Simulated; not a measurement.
A run for the program: R-B3LYP/def2-TZVPPD on C2H2 (SMILES C#C) with ghost functions, monomers drawn apart or pushed together. Files ending in .json are basis or fitting sets from the Basis Set Exchange.

Input:
```yaml
crystal:
  periodic: [false, false, false]
  atoms:
    - {symbol: C, position_ang: [-0.13296582, -0.10574667, 0.11218648]}
    - {symbol: C, position_ang: [0.35732020, 0.38157968, -0.86583565]}
    - {symbol: H, position_ang: [-0.55975168, -0.53367843, 0.98988141]}
    - {symbol: H, position_ang: [0.78737977, 0.81099856, -1.73748790]}
basis:
  gaussian:
    orbitals: def2-TZVPPD.json
    ghost_atoms:
      - {symbol: C, position_ang: [0.63250050, -0.02879038, 3.41968055]}
      - {symbol: F, position_ang: [-0.47407272, -0.75329321, 2.97164365]}
      - {symbol: H, position_ang: [1.11552861, 0.43367338, 2.55887900]}
      - {symbol: H, position_ang: [0.28576035, 0.73379517, 4.11679407]}
      - {symbol: H, position_ang: [1.31669899, -0.71668730, 3.91606638]}
hamiltonian:
  xc: {name: B3LYP}
scf: {lower_state_search: off}
```

It printed:

```
WARN dft: RAYON_NUM_THREADS=1 ignored (pool sized by the plan → 1); use --threads N
Functional definition: B3LYP
these checks for a lower state are left out or cut short: stability, starts, cluster_reference, orbital_swaps, neighbouring_geometries, increment
integrals: 0.10 GiB planned
970 factors; their error is unknown
mean field: 1.08 GiB planned
mean field evaluation 1: about -2100.4843 eV, gradient 4.4e1 eV
mean field evaluation 2: about -2099.1821 eV, gradient 4.8e1 eV
mean field evaluation 4: about -2105.2335 eV, gradient 4.8e-1 eV
mean field evaluation 8: about -2105.2304 eV, gradient 2.8e-2 eV
mean field -2105.23042434 eV, -77.3657911180 hartree, gradient 4.7e-6 eV, S^2 0.000000; 0 other end points of the search recorded, 0 dependent functions left out
reference -2105.23062853 eV, -77.3657986218 hartree; 7, 7 occupied and 229, 229 virtual orbitals, 970 factors
Total energy: -2105.23062853 eV, -77.3657986218 hartree
Checks for a lower state left out: stability, starts, cluster_reference, orbital_swaps, neighbouring_geometries, increment
```

Self-consistency was reached.

Cost: around 1.2 core-seconds (rough).
